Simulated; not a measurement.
A nudged elastic band was laid between two geometries of AlFH2 + H3P (8 atoms, charge 0, multiplicity 1).

Theory: RKS revPBE-D4/def2-SVP.

```
movable images  : 5
climbing image  : yes
spring          : 5.0 eV/Å²
optimiser       : quadratic models (default)
start path      : through a guess of the saddle point
force threshold : 0.05 eV/Å
iteration limit : 60
end points      : relaxed
```

Image 0:

```xyz
8
Properties=species:S:1:pos:R:3
Al 0.017 -0.032 0.031
F -0.132 0.536 1.625
H 1.490 -0.066 -0.577
H -1.339 -0.196 -0.792
P 0.171 -3.054 1.136
H -0.699 -2.506 0.117
H 1.374 -2.604 0.484
H 0.076 -1.879 1.967
```

Image 6:

```xyz
8
Properties=species:S:1:pos:R:3
Al 0.100 -0.347 -0.129
F -0.117 0.068 1.882
H 1.506 0.316 -0.494
H -1.310 0.079 -0.748
P 0.201 -2.537 0.859
H -0.777 -3.326 0.178
H 1.402 -3.136 0.370
H -0.049 -0.917 2.075
```

Q: What changes between the two ends?

A: Bonds broken: P5–H8. Bonds formed: Al1–P5, F2–H8. AlFH2 + H3P becomes AlFH5P.

Q: Give the energies along the band, and the barrier.

A: The forces met the threshold. The highest image is number 5 of 0 to 6, 1.00 eV above the first end and 0.10 eV above the last; the last end lies 0.90 eV above the first. A vibrational analysis at the climbing image gives one clearly imaginary mode, 496i cm⁻¹: a first-order saddle point. The orbitals stay closed-shell, which can raise the energy where a bond breaks towards radicals; this wasn't checked here.

```csv
image,path coordinate (Å),energy (eV),P5–H8 (Å),Al1–P5 (Å),F2–H8 (Å)
0,0.00,0.00,1.44,3.22,2.45
1,0.42,0.00,1.44,3.22,2.51
2,0.84,0.00,1.44,3.23,2.37
3,1.25,0.09,1.46,3.06,1.93
4,1.67,0.61,1.56,2.76,1.50
5,2.09,1.00,1.82,2.54,1.11
6,2.71,0.90,2.04,2.40,1.01
```

Q: What is the geometry of the highest image?

A: 
```xyz
8
Properties=species:S:1:pos:R:3
Al 0.091 -0.372 -0.018
F -0.113 0.076 1.863
H 1.521 0.146 -0.498
H -1.302 -0.096 -0.744
P 0.189 -2.657 1.089
H -0.784 -3.028 0.107
H 1.380 -2.837 0.316
H -0.023 -1.032 1.877
```

Q: What are the harmonic wavenumbers there?

A: 496i, 195, 268, 357, 372, 409, 452, 533, 606, 731, 903, 958, 1041, 1668, 1888, 1907, 2370, 2398 cm⁻¹.

The band took 16 iterations and of the order of 2.2 core-minutes.

Time of the run: 2.2 min on 1 thread of Arm Neoverse V2, on a shared host, peak memory 0.15 GiB.
